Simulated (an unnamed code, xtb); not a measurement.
PBE-D3(BJ) against CCSD(T) for methane, multiplicity 1. Each level is taken at its own relaxed geometries (xtb for GFN1-xTB, GFN2-xTB; the unnamed code for the rest; where no basis is named, def2-TZVP; correlated levels with the program's default frozen cores; DFT functionals carry a dispersion term only where D3 is named).

The structure compared is the lowest at CCSD(T) among those that both levels reach and that pass the checks made (modes over 15 cm⁻¹, clear bonding, no singlet with degenerate open orbitals and, where defined, T1 under 0.022 for singlets or 0.03 for open shells and <S²> within 0.1 of the pure value). Its geometry at PBE-D3(BJ):

```xyz
5

C      0.0000     0.0000     0.0000
H     -0.7333    -0.3044    -0.7563
H      0.0998     1.0920    -0.0062
H     -0.3371    -0.3306     0.9897
H      0.9705    -0.4570    -0.2271
```
Charge 0, spin multiplicity 1.

```tsv
quantity	GFN1-xTB	GFN2-xTB	HF/STO-3G	HF	LDA/6-31G*	PBE-D3(BJ)	PBE0-D3(BJ)	CCSD(T)
mean C–H bond (Å)	1.086	1.082	1.083	1.083	1.102	1.097	1.090	___
highest mode (cm⁻¹)	3128	3104	3786	3250	3120	3089	3168	___
harmonic zero-point energy (kcal/mol)	28.02	28.12	33.91	29.43	27.55	27.33	28.07	___
```

Estimate the withheld CCSD(T) values from the levels shown.


- mean C–H bond (Å), CCSD(T): 1.091
- highest mode (cm⁻¹), CCSD(T): 3150
- harmonic zero-point energy (kcal/mol), CCSD(T): 28.14

PBE-D3(BJ) − CCSD(T): mean C–H bond (Å) +0.005; highest mode (cm⁻¹) -60; harmonic zero-point energy (kcal/mol) -0.81.

The ab initio and DFT runs are restricted. Only some starts were tried; other isomers or loose complexes may lie lower. Modes are matched by rank, not by symmetry. 

CCSD(T) is a level with limits of its own, so these are differences from it and not errors. Differences are taken before rounding.
Bonds are judged by distance (1.2 times the sum of covalent radii, 1.32 for bridging hydrogen, 1.5 where pieces are held stiffly; atoms across a flat four-ring of two O, N, S or halogen bridges, and doubly bridged s-block atoms, are not joined).
